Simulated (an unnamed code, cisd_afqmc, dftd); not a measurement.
System: CH5N, charge 0, singlet. CH5N (SMILES CN).
B3LYP-D3(BJ)/def2-TZVP minimum from the unnamed code:
```xyz
7

C      0.0542     0.7048     0.0003
N      0.0439    -0.7575     0.0005
H     -0.9369     1.1793    -0.0070
H     -0.4495    -1.1127     0.8106
H     -0.4377    -1.1131    -0.8166
H      0.5892     1.0603     0.8824
H      0.6020     1.0600    -0.8741
```
Charge 0, spin multiplicity 1.

Wanted: enthalpy of formation at 298 K (by atomisation, with harmonic B3LYP-D3(BJ) thermal terms and the atoms' measured values of the G2/97 table; no spin-orbit terms), in kcal/mol. Radicals and triplets start from unrestricted determinants; spin-orbit coupling is neglected. Correlated methods leave the cores frozen. Rows without X2C or -DK are non-relativistic. The Monte Carlo rows (phaseless AFQMC, CISD trial, step 0.005/hartree) carry one-sigma bars that omit the constraint's bias. Outlying blocks are dropped, and bars are widened where a walk drifts. Over all cases where full CI ran beside it in this data, AFQMC minus full CI had a median of +0.1 mEh and passed +0.4 mEh in a tenth of the cases. CBS(X,Y): correlation extrapolated as X^-3, Hartree-Fock from the larger set (Q,5: extrapolated as (X+1)exp(-9√X)). A bracket is a step between two methods taken in the basis named. The functionals are non-relativistic, so their misses hold any scalar relativity. '+ core + X2C': CCSD(T) terms for core correlation (cc-pwCVTZ) and scalar relativity (cc-pVTZ-DK). For partners of very few electrons the exact lower level stands in for a higher one.

Measured: -5.0 kcal/mol, -20.9 kJ/mol (Active Thermochemical Tables 1.112 (ions: stationary electron), as tabulated in the package chemicals); atomic spin-orbit terms, which the calculations lack, would raise the computed values.

| level | program | enthalpy of formation at 298 K (kcal/mol) | error against that value |
|---|---|---|---|
| HF/cc-pVDZ | unnamed code | 170.8 | 175.8 |
| HF/cc-pVTZ | unnamed code | 161.8 | 166.8 |
| PBE-D4/def2-TZVPD | unnamed code + dftd4 | -14.1 | -9.1 |
| r2SCAN-D3(BJ)/def2-TZVPD | unnamed code + dftd3 | -0.7 | 4.3 |
| MP2/CBS(cc-pVQZ,cc-pV5Z) | unnamed code | -6.6 | -1.6 |
| CCSD/cc-pVDZ | unnamed code | 47.7 | 52.7 |
| CCSD(T)/CBS(cc-pVQZ,cc-pV5Z) | unnamed code | -3.7 | 1.3 |
| CCSDT(Q)/cc-pVDZ | unnamed code | 43.0 | 48.0 |
| AFQMC/CISD/cc-pVDZ | cisd_afqmc | 42.8 ± 0.3 | 47.8 |
| AFQMC/CISD/cc-pVTZ | cisd_afqmc | 10.8 ± 0.3 | 15.8 |
| CCSD(T)/CBS(cc-pVQZ,cc-pV5Z) + [AFQMC/CISD - CCSD(T)]/cc-pVTZ + core + X2C | unnamed code + cisd_afqmc | -5.2 ± 0.3 | -0.2 |
| CCSD(T)/CBS(cc-pVQZ,cc-pV5Z) + [CCSDT(Q) - CCSD(T)]/cc-pVDZ + core + X2C | unnamed code | -5.3 | -0.3 |
